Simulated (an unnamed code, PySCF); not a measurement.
A molecule has these computed properties:

- dipole moment (PBE0/def2-TZVP, PySCF; gas phase, geometry ωB97X-D3(BJ)/def2-SVP): 0.00 D
- atomisation energy De (RI-MP2/CBS(cc-pV(T+d)Z,cc-pV(Q+d)Z)+[CCSD(T)-MP2]/cc-pV(T+d)Z, the unnamed code; geometry B3LYP-D3(BJ)/def2-TZVP (unnamed code). Frozen core, no spin-orbit coupling): 387.5 kcal/mol
- orbital gap (PBE0/def2-TZVP, PySCF; gas phase, geometry ωB97X-D3(BJ)/def2-SVP): 8.87 eV
- mean static polarisability (CAM-B3LYP/def2-TZVP, PySCF; gas phase, geometry B3LYP-D3(BJ)/def2-SVP): 67.4 bohr³
- mean static polarisability (PBE0/def2-TZVP, PySCF; gas phase, geometry ωB97X-D3(BJ)/def2-SVP): 67.4 bohr³
- highest occupied level (PBE/def2-TZVP, PySCF; gas phase, geometry ωB97X-D3(BJ)/def2-SVP): -8.11 eV
- dipole moment (PBE/def2-TZVP, PySCF; gas phase, geometry ωB97X-D3(BJ)/def2-SVP): 0.00 D
- orbital gap (PBE/def2-TZVP, PySCF; gas phase, geometry ωB97X-D3(BJ)/def2-SVP): 6.41 eV
- orbital gap (CAM-B3LYP/def2-TZVP, PySCF; gas phase, geometry B3LYP-D3(BJ)/def2-SVP): 11.11 eV

**Question.** Which substance is it?
A. CH6ClNSi3 (SMILES [SiH3][Si@@H]1N=C[Si@@H]1Cl)
B. Cl4Si (SMILES Cl[Si](Cl)(Cl)Cl)
C. CH11NSi3 (SMILES C[SiH2]N[SiH2][SiH3])
D. C3H7NOSi (SMILES [SiH3]C1=NCCO1)

**Answer.** B, Cl4Si (SMILES Cl[Si](Cl)(Cl)Cl). The others differ: C3H7NOSi (SMILES [SiH3]C1=NCCO1) has orbital gap 4.66 eV (PBE/def2-TZVP, PySCF; gas phase, geometry r2SCAN-D4/def2-SVP) and highest occupied level -5.96 eV (PBE/def2-TZVP, PySCF; gas phase, geometry r2SCAN-D4/def2-SVP); CH11NSi3 (SMILES C[SiH2]N[SiH2][SiH3]) has highest occupied level -5.84 eV (PBE/def2-TZVP, PySCF; gas phase, geometry PBE0-D3(BJ)/def2-SVP) and orbital gap 4.77 eV (PBE/def2-TZVP, PySCF; gas phase, geometry PBE0-D3(BJ)/def2-SVP); CH6ClNSi3 (SMILES [SiH3][Si@@H]1N=C[Si@@H]1Cl) has orbital gap 3.01 eV (PBE/def2-TZVP, PySCF) and highest occupied level -5.70 eV (PBE/def2-TZVP, PySCF).
